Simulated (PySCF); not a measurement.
C₃H₄F₂.
SMILES with atom numbers: `[CH3:1]/[C:2]([F:3])=[CH:4]/[F:5]` (hydrogens: H6, H7, H8 on C1; H9 on C4)

The closed-shell ground state was solved at several levels (PySCF, density fitting, gas phase, non-relativistic). Geometry: PBE0-D3(BJ)/def2-SVP; no solvent, vibrations or thermal averaging.

| level | basis functions | HOMO (eV) | LUMO (eV) | gap (eV) | dipole (D) |
| --- | --- | --- | --- | --- | --- |
| CAM-B3LYP/def2-SVPD | 138 | -8.63 | 1.16 | 9.79 | 2.86 |
| PBE0/pcSseg-1 | 105 | -7.09 | 0.65 | 7.74 | 2.77 |
| HF/pcSseg-2 | 236 | -10.02 | 2.51 | 12.53 | 3.12 |

Estimate the row for B3LYP/pcJ-1, a basis of 175 functions; the other rows only guide the guess.

HOMO -6.87 eV, LUMO 0.37 eV, gap 7.24 eV, dipole 2.75 D.

Over all these levels, which gives the widest orbital gap and which the narrowest?

HF/pcSseg-2 (Hartree–Fock, all exact exchange) has the widest, 12.53 eV, and B3LYP/pcJ-1 (global hybrid, 20 % exact exchange) the narrowest, 7.24 eV. Functional and basis both differ between the two, so the spread mixes both effects.

How far do the dipole and the HOMO energy spread over the levels?

The dipole runs from 2.75 to 3.12 D (mean 2.88 D) and the HOMO from -10.02 to -6.87 eV.

Wall times with 9 atoms in the input: PBE0/pcSseg-1 NMR shielding, 5.1 s; HF/pcSseg-2 NMR shielding, 7.4 s; B3LYP/pcJ-1 indirect spin-spin coupling, 18 s; TDDFT CAM-B3LYP/def2-SVPD, 19 s. They ran on one thread (processor not recorded). Each time covers all that its run computed.
